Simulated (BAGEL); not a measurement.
**PBE0/cc-pVDZ (density fitting with cc-pvqz-jkfit) run of C4H9F (1-fluorobutane)**

Aim: the energy change on altering one bond length of C4H9F (1-fluorobutane) at PBE0/cc-pVDZ (density fitting with cc-pvqz-jkfit), from 2 runs. 

The results are computed with BAGEL 1.2.2.

5 further runs of the same task are left out: 4 that didn't finish, 1 set aside as unsound or not needed. Runs told in other sessions of the task aren't counted.

**1. The structure to begin with**

C4H9F: 14 atoms, total charge 0, spin state singlet. As SMILES, `CCCCF`. The coordinates come from a PBE0-D4/def2-TZVP relaxation. This is one conformer, not always the lowest.

Bond lengths: C1–C2 1.521 Å, C2–C3 1.524 Å, C3–C4 1.508 Å, C4–F5 1.386 Å, C1–H6 1.092 Å, C1–H7 1.094 Å, C1–H8 1.092 Å, C2–H9 1.094 Å, C2–H10 1.096 Å, C3–H11 1.095 Å, C3–H12 1.094 Å, C4–H13 1.094 Å, C4–H14 1.096 Å. Some angles: C1–C2–C3 114.2°, C2–C3–C4 113.1°, C3–C4–F5 110.1°, C1–C2–H9 109.1°, C1–C2–H10 109.6°, C3–C2–H9 108.3°, C3–C2–H10 109.4°, C2–C1–H6 111.0°, C2–C1–H7 111.0°, C2–C1–H8 112.2°.

**2. A single-point energy at PBE0/cc-pVDZ (density fitting with cc-pvqz-jkfit)**

input.json

```json
{ "bagel": [

{
  "title": "molecule",
  "basis": "cc-pvdz.json",
  "df_basis": "cc-pvqz-jkfit",
  "angstrom": "true",
  "geometry": [
    { "atom": "C", "xyz": [   -1.462120,   -0.659550,   -0.456040 ] },
    { "atom": "C", "xyz": [   -0.009050,   -0.512810,   -0.881930 ] },
    { "atom": "C", "xyz": [    0.720660,    0.653560,   -0.225970 ] },
    { "atom": "C", "xyz": [    0.875670,    0.491860,    1.265500 ] },
    { "atom": "F", "xyz": [    1.615220,    1.543050,    1.783150 ] },
    { "atom": "H", "xyz": [   -1.956770,   -1.455360,   -1.017060 ] },
    { "atom": "H", "xyz": [   -2.017560,    0.265850,   -0.633550 ] },
    { "atom": "H", "xyz": [   -1.558110,   -0.903360,    0.604550 ] },
    { "atom": "H", "xyz": [    0.034600,   -0.378220,   -1.966670 ] },
    { "atom": "H", "xyz": [    0.531960,   -1.443270,   -0.673530 ] },
    { "atom": "H", "xyz": [    0.188590,    1.589580,   -0.427380 ] },
    { "atom": "H", "xyz": [    1.719820,    0.755940,   -0.660170 ] },
    { "atom": "H", "xyz": [   -0.088490,    0.489070,    1.781690 ] },
    { "atom": "H", "xyz": [    1.405570,   -0.436330,    1.507400 ] }
  ]
},
{
  "title": "ks",
  "xc_func": "pbe0"
},
{
  "title": "print",
  "file": "orbitals.molden",
  "orbitals": "true"
}

]}
```

The basis set cc-pVDZ is read from a file made from the Basis Set Exchange's data (not shown).

The run is started by

```console
$ BAGEL_NUM_THREADS=1 BAGEL input.json > input.out
```

What it wrote:

```text
* using 1 threads per process

  ===============================================================
  ===============================================================

  *** Geometry ***

  { "atom" : "C", "xyz" : [     -2.763006,     -1.246369,     -0.861791 ] },
  { "atom" : "C", "xyz" : [     -0.017102,     -0.969070,     -1.666606 ] },
  { "atom" : "C", "xyz" : [      1.361850,      1.235049,     -0.427021 ] },
  { "atom" : "C", "xyz" : [      1.654776,      0.929481,      2.391448 ] },
  { "atom" : "F", "xyz" : [      3.052323,      2.915942,      3.369665 ] },
  { "atom" : "H", "xyz" : [     -3.697759,     -2.750232,     -1.921965 ] },
  { "atom" : "H", "xyz" : [     -3.812636,      0.502384,     -1.197236 ] },
  { "atom" : "H", "xyz" : [     -2.944401,     -1.707103,      1.142434 ] },
  { "atom" : "H", "xyz" : [      0.065385,     -0.714732,     -3.716468 ] },
  { "atom" : "H", "xyz" : [      1.005259,     -2.727385,     -1.272787 ] },
  { "atom" : "H", "xyz" : [      0.356383,      3.003871,     -0.807631 ] },
  { "atom" : "H", "xyz" : [      3.249989,      1.428520,     -1.247540 ] },
  { "atom" : "H", "xyz" : [     -0.167222,      0.924208,      3.366906 ] },
  { "atom" : "H", "xyz" : [      2.656142,     -0.824544,      2.848573 ] },

  Number of auxiliary basis functions:      989

  Since a DF basis is specified, we compute 2- and 3-index integrals:
    o Being stored without compression. Storage requirement is 0.105 GB

  Number of basis functions:      115
  Number of electrons      :       42

    * METHOD: MOLECULE                             1.49

  *** Kohn-Sham DFT ***

    * Removing 28904 points whose weight is below 1.00e-10
    * Grid points: 179780

  === Nuclear Repulsion ===
   185.9619341480

       - DIIS with orbital gradients will be used.

  === KS iteration (pbe0 / cc-pvdz.json) ===
      0       -212.95500694          0.09358550           0.98
      1       -136.02052215          0.16335787           1.00
      2       -125.12849365          0.16693814           1.00
      3       -209.32895981          0.15173581           0.95
      4       -238.89528508          0.11647006           0.94
      5       -256.40448874          0.03005103           0.95
      6       -256.40374484          0.03029154           0.98
      7       -257.36980518          0.00545962           0.96
      8       -257.39512916          0.00273198           0.97
      9       -257.40113693          0.00063853           0.96
     10       -257.40158322          0.00006853           0.98
     11       -257.40158738          0.00002322           1.00
     12       -257.40158781          0.00000846           0.97
     13       -257.40158786          0.00000126           0.95
     14       -257.40158786          0.00000070           0.94
     15       -257.40158786          0.00000019           0.99
     16       -257.40158786          0.00000004           0.93
     17       -257.40158786          0.00000002           0.94
     18       -257.40158786          0.00000000           0.91
    * SCF iteration converged.

    * Permanent dipole moment:
           (    0.382993,     0.511517,     0.374773) a.u.

    * METHOD: KS                                  20.08

    * METHOD: PRINT                                0.03

  ===============================================================
```

Wall time 22 s (1 thread of Arm Neoverse V1, shared host); peak memory 0.93 GiB.

**3. The distorted shape, same level**

calc.json

```json
{ "bagel": [

{
  "title": "molecule",
  "basis": "cc-pvdz.json",
  "df_basis": "cc-pvqz-jkfit",
  "angstrom": true,
  "geometry": [
    { "atom": "C", "xyz": [      -1.612030,      -0.674911,      -0.390894 ] },
    { "atom": "C", "xyz": [      -0.158960,      -0.528171,      -0.816784 ] },
    { "atom": "C", "xyz": [       0.570750,       0.638199,      -0.160824 ] },
    { "atom": "C", "xyz": [       0.725760,       0.476499,       1.330646 ] },
    { "atom": "F", "xyz": [       1.465310,       1.527689,       1.848296 ] },
    { "atom": "H", "xyz": [      -2.106680,      -1.470721,      -0.951914 ] },
    { "atom": "H", "xyz": [      -2.167470,       0.250489,      -0.568404 ] },
    { "atom": "H", "xyz": [      -1.708020,      -0.918721,       0.669696 ] },
    { "atom": "H", "xyz": [      -0.115310,      -0.393581,      -1.901524 ] },
    { "atom": "H", "xyz": [       0.382050,      -1.458631,      -0.608384 ] },
    { "atom": "H", "xyz": [       0.038680,       1.574219,      -0.362234 ] },
    { "atom": "H", "xyz": [       1.719820,       0.755940,      -0.660170 ] },
    { "atom": "H", "xyz": [      -0.238400,       0.473709,       1.846836 ] },
    { "atom": "H", "xyz": [       1.255660,      -0.451691,       1.572546 ] }
  ]
},

{ "title": "ks", "xc_func": "pbe0" },

{ "title": "print", "file": "orbitals.molden", "orbitals": true }

]}
```

The basis set cc-pVDZ is read from a file made from the Basis Set Exchange's data (not shown).

The run is started by

```console
$ BAGEL_NUM_THREADS=1 BAGEL calc.json > calc.out
```

What it wrote:

```text
* using 1 threads per process

  ===============================================================
  ===============================================================

  *** Geometry ***

  { "atom" : "C", "xyz" : [     -3.046295,     -1.275397,     -0.738683 ] },
  { "atom" : "C", "xyz" : [     -0.300391,     -0.998099,     -1.543498 ] },
  { "atom" : "C", "xyz" : [      1.078561,      1.206021,     -0.303913 ] },
  { "atom" : "C", "xyz" : [      1.371488,      0.900453,      2.514557 ] },
  { "atom" : "F", "xyz" : [      2.769035,      2.886914,      3.492773 ] },
  { "atom" : "H", "xyz" : [     -3.981048,     -2.779260,     -1.798857 ] },
  { "atom" : "H", "xyz" : [     -4.095925,      0.473356,     -1.074128 ] },
  { "atom" : "H", "xyz" : [     -3.227690,     -1.736131,      1.265542 ] },
  { "atom" : "H", "xyz" : [     -0.217904,     -0.743760,     -3.593360 ] },
  { "atom" : "H", "xyz" : [      0.721970,     -2.756413,     -1.149679 ] },
  { "atom" : "H", "xyz" : [      0.073095,      2.974843,     -0.684523 ] },
  { "atom" : "H", "xyz" : [      3.249989,      1.428520,     -1.247540 ] },
  { "atom" : "H", "xyz" : [     -0.450511,      0.895180,      3.490014 ] },
  { "atom" : "H", "xyz" : [      2.372854,     -0.853572,      2.971681 ] },

  Number of auxiliary basis functions:      989

  Since a DF basis is specified, we compute 2- and 3-index integrals:
    o Being stored without compression. Storage requirement is 0.105 GB

  Number of basis functions:      115
  Number of electrons      :       42

    * METHOD: MOLECULE                             1.52

  *** Kohn-Sham DFT ***

    * Removing 28706 points whose weight is below 1.00e-10
    * Grid points: 179978

  === Nuclear Repulsion ===
   185.2705909766

       - DIIS with orbital gradients will be used.

  === KS iteration (pbe0 / cc-pvdz.json) ===
      0       -213.00766857          0.09307902           0.97
      1       -136.65500384          0.16169950           0.92
      2       -124.76882215          0.16659638           0.92
      3       -210.62242022          0.14804013           0.89
      4       -235.28472207          0.12298624           0.92
      5       -256.13491690          0.03216792           0.91
      6       -256.52646366          0.02801581           0.95
      7       -257.35297975          0.00559013           0.91
      8       -257.38461580          0.00263249           0.95
      9       -257.39016231          0.00067584           0.99
     10       -257.39061702          0.00011818           0.97
     11       -257.39062815          0.00004387           0.91
     12       -257.39062999          0.00000888           0.93
     13       -257.39063005          0.00000291           0.95
     14       -257.39063005          0.00000097           0.95
     15       -257.39063005          0.00000039           0.91
     16       -257.39063006          0.00000009           0.92
     17       -257.39063006          0.00000005           0.95
     18       -257.39063005          0.00000001           0.96
    * SCF iteration converged.

    * Permanent dipole moment:
           (    0.435225,     0.527678,     0.351446) a.u.

    * METHOD: KS                                  19.54

    * METHOD: PRINT                                0.04

  ===============================================================
```

Run time: 21 s. Hardware: 1 thread of Arm Neoverse V1, shared host; peak memory 0.93 GiB.

**4. Results**

At PBE0/cc-pVDZ (density fitting with cc-pvqz-jkfit):

| quantity | value |
| --- | --- |
| first shape: total energy | -257.40159 Eh |
| first shape: dipole moment | 1.88 D |
| first shape: HOMO energy | -8.79 eV |
| first shape: LUMO energy | 1.76 eV |
| first shape: HOMO–LUMO gap | 10.55 eV |
| distorted shape: total energy | -257.39063 Eh |
| distorted shape: dipole moment | 1.95 D |
| distorted shape: HOMO energy | -8.76 eV |
| distorted shape: LUMO energy | 1.59 eV |
| distorted shape: HOMO–LUMO gap | 10.34 eV |
| energy change with the C3–H12 bond stretched from 1.094 to 1.258 Å | 0.298 eV |

**Reading.** With the C3–H12 bond stretched from 1.094 to 1.258 Å the energy rises by 0.30 eV (6.9 kcal/mol). The first shape isn't relaxed at this level, so the change isn't measured from a minimum.
